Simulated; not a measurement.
C4H7N can be A, `CCC1=NC1`, or B, `CC1=NC1C`.

Gas-phase electronic energies from the program, PBE0-D4/def2-TZVP geometries. CCSD(T)/CBS adds triple-zeta CCSD(T) − MP2 to the extrapolated MP2 energy (def2 sets, frozen cores). DFT in def2-TZVPP. B3LYP here is the variant with VWN-RPA as its local correlation; programs differ in this. One conformer a species, not always the lowest.

**Question.** Which isomer does CCSD(T)/CBS put lower? Give the gap. (Estimate.)

**Answer.** The calculation gave: B, by 3.2 kcal/mol.

**Question.** Give E(B) − E(A) in kcal/mol with B3LYP-D4, ωB97M-V, MP2/def2-TZVPP, CCSD(T)/def2-TZVPP, CCSD/def2-TZVPP, HF/def2-TZVPP, B3LYP. (Best estimate.)

**Answer.** Computed: B3LYP-D4 -3.5, ωB97M-V -3.4, MP2/def2-TZVPP -3.3, CCSD(T)/def2-TZVPP -3.1, CCSD/def2-TZVPP -3.0, HF/def2-TZVPP -2.9, B3LYP -3.5. None reverses the order clearly.

Largest T1 diagnostic: 0.011.

Wall times of runs on species here (12 atoms): PBE0-D4/def2-TZVPP single point (2 runs), 2 to 2.1 s each; PBE0-D4/def2-TZVP vibrational analysis, 2.1 min. They ran on 4 threads of Arm Neoverse V2 or Intel Xeon 6975P-C. The hosts were shared, and the program was a development build.
